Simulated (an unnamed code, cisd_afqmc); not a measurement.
Species: Br, charge 0, doublet.

Quantity: first ionisation energy (Br+ (triplet) against Br (doublet)), in eV. Open shells are spin-unrestricted; no spin-orbit coupling. Cores are frozen in correlated methods (noble-gas shells, and filled d and f shells in the p block). No relativity. AFQMC/CISD: phaseless, guided by CISD from CCSD amplitudes; bars are statistical, one sigma. Outlying blocks are dropped, and bars are widened where a walk drifts. Over all cases where full CI ran beside it in this data, AFQMC minus full CI had a median of +0.1 mEh and passed +0.4 mEh in a tenth of the cases. CBS(X,Y): correlation extrapolated as X^-3, Hartree-Fock from the larger set. A bracket is a step between two methods taken in the basis named. Spin-orbit terms, left out, reach several kcal/mol for Br and I, and more for heavier atoms.

Measured: 11.81 eV (NIST values in pymatgen's periodic table), between the lowest fine-structure levels.

| level | program | first ionisation energy (eV) | error against that value |
|---|---|---|---|
| B3LYP/def2-TZVPD | unnamed code | 11.95 | 0.14 |
| MP2/aug-cc-pVDZ | unnamed code | 11.47 | -0.34 |
| CCSD/aug-cc-pVDZ | unnamed code | 11.45 | -0.36 |
| CCSD/aug-cc-pVTZ | unnamed code | 11.60 | -0.21 |
| CCSDT(Q)/aug-cc-pVTZ | unnamed code | 11.65 | -0.16 |
| AFQMC/CISD/aug-cc-pVQZ | cisd_afqmc | 11.77 ± 0.01 | -0.04 |
| CCSD(T)/CBS(aug-cc-pVTZ,aug-cc-pVQZ) + [CCSDT(Q) - CCSD(T)]/aug-cc-pVQZ + [CCSDTQ - CCSDT(Q)]/aug-cc-pVDZ | unnamed code | 11.86 | 0.05 |
| CCSD(T)/CBS(aug-cc-pVTZ,aug-cc-pVQZ) + [CCSDT(Q) - CCSD(T)]/aug-cc-pVQZ + [CCSDTQ - CCSDT(Q)]/aug-cc-pVTZ | unnamed code | 11.86 | 0.05 |

The unnamed code is a first-principles code.
